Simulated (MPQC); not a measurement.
# CH3S− (SMILES C[S-]) at 6 levels

Aim: a comparison of 6 runs (HF/STO-3G, HF/3-21G, HF/def2-SVP, HF/6-311+G**, PBE0/def2-SVP, MP2/cc-pVTZ) of CH3S−. 

The calculation is run with MPQC 2.3.1.

**1. Starting point**

The species is CH3S− (5 atoms), meant as a singlet with charge -1. SMILES: `C[S-]`. Geometry: relaxed at GFN2-xTB.

Bond lengths: C1–S2 1.805 Å, C1–H3 1.097 Å, C1–H4 1.096 Å, C1–H5 1.097 Å. Angles: S2–C1–H3 110.5°, S2–C1–H4 110.5°, S2–C1–H5 110.5°, H3–C1–H4 108.4°, H3–C1–H5 108.4°, H4–C1–H5 108.4°.

**2. Energy and forces at HF/STO-3G (run 1)**

input.in reads:

```
molecule<Molecule>: (
  symmetry = c1
  unit = angstrom
  { atoms geometry } = {
    C  [ -0.112660     0.025830     0.060890 ]
    S  [ 1.442490    -0.332230    -0.782910 ]
    H  [ -0.264190    -0.667200     0.897190 ]
    H  [ -0.956990    -0.075470    -0.630950 ]
    H  [ -0.108640     1.049080     0.455770 ]
  }
)
basis<GaussianBasisSet>: (
  name = "STO-3G"
  molecule = $:molecule
  basisdir = "."
  puream = yes
)
mpqc: (
  checkpoint = no
  savestate = no
  restart = no
  do_energy = yes
  do_gradient = yes
  optimize = no
  mole<CLHF>: (
    molecule = $:molecule
    basis = $:basis
    total_charge = -1
    memory = 1000000000
    print_evals = yes
    print_npa = yes
    maxiter = 120
    value_accuracy = 1e-08
    guess_wavefunction<CLHF>: (
      molecule = $:molecule
      total_charge = -1
      memory = 1000000000
      value_accuracy = 1e-3
      basis<GaussianBasisSet>: (
        name = "MINI (Huzinaga)"
        molecule = $:molecule
      )
    )
  )
)
```

The basis set STO-3G is read from a file made from the Basis Set Exchange's data (not shown).

Launch:

```console
$ mpqc input.in > input.out
```

The program printed:

```text
MPQC: Massively Parallel Quantum Chemistry
[...]
      CLSCF::init: total charge = -1
[...]
      nbasis = 17
[...]
      iter     1 energy = -434.5895375826 delta = 5.59929e-01
[...]
  LUMO is    14   A =   0.876133
  total scf energy = -432.1022721344
[...]
Value of the MolecularEnergy: -432.1022721344
  Gradient of the MolecularEnergy:
      1   -0.0283040929
      2    0.0062667494
      3    0.0148697335
      4   -0.0065641607
      5    0.0015142457
      6    0.0035723378
      7    0.0128016207
      8   -0.0079454530
      9   -0.0016452998
     10    0.0082102035
     11   -0.0038496364
     12   -0.0121400391
[...]
      symmetry = c1
[...]
```

It took 0.16 s on 1 thread of Arm Neoverse V1, shared host.

**3. Energy and gradient at HF/3-21G (run 2)**

input.in reads:

```
% CH3S
molecule<Molecule>: (
   symmetry = c1
   unit = angstrom
   { atoms geometry } = {
      C  [ -0.112660       0.025830       0.060890 ]
      S  [ 1.442490      -0.332230      -0.782910 ]
      H  [ -0.264190      -0.667200       0.897190 ]
      H  [ -0.956990      -0.075470      -0.630950 ]
      H  [ -0.108640       1.049080       0.455770 ]
   }
)
basis<GaussianBasisSet>: (
   name = "3-21G"
   molecule = $:molecule
   basisdir = "."
   puream = yes
)
mpqc: (
   checkpoint = no
   savestate = no
   restart = no
   do_energy = yes
   do_gradient = yes
   optimize = no
   mole<CLHF>: (
      molecule = $:molecule
      basis = $:basis
      total_charge = -1
      memory = 1000000000
      print_evals = yes
      print_npa = yes
      maxiter = 120
      value_accuracy = 1e-08
      guess_wavefunction<CLHF>: (
         molecule = $:molecule
         total_charge = -1
         memory = 1000000000
         value_accuracy = 1e-3
         basis<GaussianBasisSet>: (
            name = "MINI (Huzinaga)"
            molecule = $:molecule
         )
      )
   )
)
```

The basis set 3-21G is read from a file made from the Basis Set Exchange's data (not shown).

Launch:

```console
$ mpqc input.in > input.out
```

The program printed:

```text
MPQC: Massively Parallel Quantum Chemistry
[...]
      CLSCF::init: total charge = -1
[...]
      nbasis = 17
[...]
      iter     1 energy = -434.5895375826 delta = 5.59929e-01
[...]
  LUMO is    14   A =   0.461140
  total scf energy = -434.9546778754
[...]
Value of the MolecularEnergy: -434.9546778754
  Gradient of the MolecularEnergy:
      1    0.0315928938
      2   -0.0074574574
      3   -0.0175011423
      4   -0.0379355977
      5    0.0087352426
      6    0.0205892494
      7    0.0033433974
      8   -0.0059128155
      9    0.0036050346
     10   -0.0014339256
     11   -0.0017074229
     12   -0.0071934792
[...]
      symmetry = c1
[...]
```

Run time: 0.34 s. Hardware: 1 thread of Arm Neoverse V1, shared host.

Runs 3 to 4 aren't shown in full; the table further down has their settings and results.

**4. Energy and forces at PBE0/def2-SVP (run 5)**

run.in reads:

```
molecule<Molecule>: (
   symmetry = c1
   unit = angstrom
   { atoms geometry } = {
      C  [ -0.112660     0.025830     0.060890 ]
      S  [ 1.442490    -0.332230    -0.782910 ]
      H  [ -0.264190    -0.667200     0.897190 ]
      H  [ -0.956990    -0.075470    -0.630950 ]
      H  [ -0.108640     1.049080     0.455770 ]
   }
)
basis<GaussianBasisSet>: (
   name = "def2-SVP"
   molecule = $:molecule
   basisdir = "."
   puream = yes
)
mpqc: (
   checkpoint = no
   savestate = no
   restart = no
   do_energy = yes
   do_gradient = yes
   optimize = no
   mole<CLKS>: (
      molecule = $:molecule
      basis = $:basis
      total_charge = -1
      memory = 1000000000
      print_evals = yes
      print_npa = yes
      maxiter = 120
      value_accuracy = 1e-08
      functional<SumDenFunctional>: (
         a0 = 0.25
         coefs = [ 0.75 1 ]
         funcs: [ <PBEXFunctional>: () <PBECFunctional>: () ]
      )
      integrator<RadialAngularIntegrator>: ( grid = xfine )
      guess_wavefunction<CLHF>: (
         molecule = $:molecule
         total_charge = -1
         memory = 1000000000
         value_accuracy = 1e-3
         basis<GaussianBasisSet>: (
            name = "MINI (Huzinaga)"
            molecule = $:molecule
         )
      )
   )
)
```

The basis set def2-SVP is read from a file made from the Basis Set Exchange's data (not shown).

Launch:

```console
$ mpqc run.in > run.out
```

The program printed:

```text
MPQC: Massively Parallel Quantum Chemistry
[...]
      CLSCF::init: total charge = -1
[...]
      nbasis = 17
[...]
      iter     1 energy = -434.5895375826 delta = 5.59929e-01
[...]
  Integrated electron density error = 0.000249905416
  iter     1 energy = -437.5259669379 delta = 1.83390e-01
  Integrated electron density error = -0.000049739139
  iter     2 energy = -437.7052377860 delta = 3.47276e-02
[...]
  Integrated electron density error = -0.000000035127
  iter    10 energy = -437.7469574034 delta = 7.25811e-07
  Integrated electron density error = -0.000000035129
  iter    11 energy = -437.7469574034 delta = 7.31446e-08
  Integrated electron density error = -0.000000035129
  iter    12 energy = -437.7469574034 delta = 1.92537e-08
[...]
  LUMO is    14   A =   0.263613
  total scf energy = -437.7469574034
[...]
  Integrated electron density error = -0.000000034691
  Total Gradient:
[...]
Value of the MolecularEnergy: -437.7469574034
  Gradient of the MolecularEnergy:
      1   -0.0150983424
      2    0.0032974249
      3    0.0078459851
      4   -0.0098279767
      5    0.0022660686
      6    0.0053421587
      7    0.0072346004
      8    0.0025229697
      9   -0.0081938724
     10    0.0113580088
     11   -0.0008562693
     12    0.0006403661
[...]
        symmetry = c1
[...]
```

Wall time 17 s (1 thread of Arm Neoverse V1, shared host); peak memory 0.092 GiB.

**5. Energy and forces at MP2/cc-pVTZ (run 6)**

mol.in reads:

```
% CH3S
molecule<Molecule>: (
  symmetry = c1
  unit = angstrom
  { atoms geometry } = {
    C  [ -0.112660       0.025830       0.060890 ]
    S  [ 1.442490      -0.332230      -0.782910 ]
    H  [ -0.264190      -0.667200       0.897190 ]
    H  [ -0.956990      -0.075470      -0.630950 ]
    H  [ -0.108640       1.049080       0.455770 ]
  }
)
basis<GaussianBasisSet>: (
  name = "cc-pVTZ"
  molecule = $:molecule
  basisdir = "."
  puream = yes
)
mpqc: (
  checkpoint = no
  savestate = no
  restart = no
  do_energy = yes
  do_gradient = yes
  optimize = no
  mole<MBPT2>: (
    molecule = $:molecule
    basis = $:basis
    memory = 1000000000
    method = mp
    nfzc = 6
    reference<CLHF>: (
      molecule = $:molecule
      basis = $:basis
      total_charge = -1
      memory = 1000000000
      print_evals = yes
      maxiter = 120
      value_accuracy = 1e-08
      guess_wavefunction<CLHF>: (
        molecule = $:molecule
        total_charge = -1
        memory = 1000000000
        value_accuracy = 1e-3
        basis<GaussianBasisSet>: (
          name = "STO-3G"
          molecule = $:molecule
        )
      )
    )
  )
)
```

The basis set cc-pVTZ is read from a file made from the Basis Set Exchange's data (not shown).

Launch:

```console
$ mpqc mol.in > mol.out
```

The program printed:

```text
MPQC: Massively Parallel Quantum Chemistry
[...]
      CLSCF::init: total charge = -1
[...]
      nbasis = 17
[...]
      iter     1 energy = -431.7180694006 delta = 5.66081e-01
[...]
  LUMO is    14   A =   0.312595
  total scf energy = -437.1661772558
[...]
  MP2 correlation energy [au]:         -0.366480571074
  MP2 energy [au]:                   -437.532657826859
[...]
Value of the MolecularEnergy: -437.5326578269
  Gradient of the MolecularEnergy:
      1    0.0009114879
      2   -0.0003813517
      3   -0.0008279680
      4   -0.0110785434
      5    0.0025520675
      6    0.0060170890
      7    0.0038538168
      8   -0.0029362277
      9    0.0001040674
     10    0.0020285267
     11   -0.0012470822
     12   -0.0041717739
[...]
        symmetry = c1
[...]
```

It took 87 s on 1 thread of Arm Neoverse V1, shared host; peak memory 0.51 GiB.

**6. The series**

```csv
run,level,starting guess,integration grid,energy (Eh),HOMO energy (eV),LUMO energy (eV),HOMO–LUMO gap (eV),wall time
1,HF/STO-3G,MINI (Huzinaga),–,-432.102272,4.62,23.84,19.22,0.16 s
2,HF/3-21G,MINI (Huzinaga),–,-434.954678,-1.45,12.55,14.00,0.34 s
3,HF/def2-SVP,STO-3G,–,-436.961602,-1.14,9.98,11.12,1.8 s
4,HF/6-311+G**,3-21G,–,-437.160670,-2.17,5.55,7.72,14 s
5,PBE0/def2-SVP,MINI (Huzinaga),xfine,-437.746957,1.76,7.17,5.42,17 s
6,MP2/cc-pVTZ,STO-3G,–,-437.532658,-1.80,8.51,10.30,87 s
```

**7. What came out**

```
                                                    quantity          value
                                         run 6: total energy  -437.53266 Eh
                  run 6: HOMO energy (Hartree–Fock orbitals)       -1.80 eV
                  run 6: LUMO energy (Hartree–Fock orbitals)        8.51 eV
run 6: HOMO–LUMO gap (to an unbound level, set by the basis)       10.30 eV
          run 6: correlation energy (6 core orbitals frozen)     -366.5 mEh
                             run 6: largest force on an atom     0.661 eV/Å
```

Over runs 1, 2, 3, 4, 5 the HOMO–LUMO gap runs from 5.42 eV (PBE0/def2-SVP) to 19.22 eV (HF/STO-3G). The two ends differ in method and basis. The empty levels of an anion lie above zero and hang on the basis. In runs 1, 5 the HOMO lies above zero, so the outermost electron may be held by the basis alone. In run 1 the basis is minimal, so the values are rough. All runs together took 2 min, the longest 87 s.
